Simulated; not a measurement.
Born–Oppenheimer molecular dynamics of C₂H₇Si (10 atoms, charge 0, multiplicity 2). It starts from a rough guess of a transition structure, not a stationary point.

These are results of UKS PBE/6-31G, not measurements.

| Quantity | Value |
| --- | --- |
| ensemble | NVE (velocity Verlet) |
| time step | 0.5 fs |
| steps asked | 150 |
| starting velocities drawn for | 1000 K |
| seed | 715975 |

First frame:

```xyz
10
Properties=species:S:1:pos:R:3
H 0.010 0.088 0.379
C 0.398 1.204 -0.354
C 0.350 1.167 -1.660
Si -0.463 -1.463 1.319
H 0.719 2.030 0.253
H 0.011 0.294 -2.197
H 0.640 2.009 -2.279
H -0.231 -1.131 2.715
H -1.864 -1.706 1.008
H 0.431 -2.492 0.816
```

(1) What does the run give?

(2) What happens to the structure?

(3) How do temperature and energy run in time?

Answers

(1) All steps were run.

- steps done: 150
- time covered: 75 fs
- mean temperature over the second half: 1115 K
- spread of the potential energy over the second half: 19.9 meV per atom
- mean potential energy of the second half above the start: -11.7 meV per atom

The conserved energy stayed within 1.1 meV per atom of its start (net change -0.052 meV per atom), so the integration is sound. A run of 0.075 ps of so small a system gives no equilibrium averages. Limits of this set-up: no polarisation functions.

(2) The planned step would form H1–Si4 and break H1–C2. These pairs go: H1–Si4 1.87 → 3.65 Å, H1–C2 1.39 → 1.16 Å. In the last frame they stand as before the step (other bonds may differ from the relaxed reactants and products). It ends as C2H4 + H3Si. Pairs count as bonded within 1.25 times the sum of covalent radii (0.12 Å more for H–H). This is one draw of velocities; another would differ in detail.

(3) 
| time (fs) | T (K) | potential energy less start (eV) | conserved less start (meV/atom) |
| --- | --- | --- | --- |
| 0 | 1000 | 0.000 | 0.00 |
| 3.5 | 953 | 0.051 | 0.31 |
| 7 | 735 | 0.280 | 0.53 |
| 10.5 | 1074 | -0.077 | -0.11 |
| 14 | 817 | 0.193 | 0.38 |
| 17.5 | 1111 | -0.113 | 0.15 |
| 21 | 902 | 0.107 | 0.61 |
| 24.5 | 1150 | -0.153 | 0.25 |
| 28 | 739 | 0.276 | 0.57 |
| 31.5 | 1249 | -0.260 | -0.29 |
| 35 | 1083 | -0.086 | -0.01 |
| 38.5 | 1090 | -0.091 | 0.24 |
| 42 | 1299 | -0.312 | -0.27 |
| 45.5 | 950 | 0.053 | 0.16 |
| 49 | 1126 | -0.128 | 0.22 |
| 52.5 | 1050 | -0.049 | 0.27 |
| 56 | 1081 | -0.077 | 0.73 |
| 59.5 | 1093 | -0.093 | 0.30 |
| 63 | 1037 | -0.035 | 0.35 |
| 66.5 | 953 | 0.055 | 0.66 |
| 70 | 1309 | -0.320 | -0.02 |
| 73.5 | 1089 | -0.088 | 0.40 |

The run took 5.2 min on 1 thread of Intel(R) Xeon(R) CPU @ 2.80GHz (Skylake/Cascade Lake), on a shared host, peak memory 0.13 GiB.
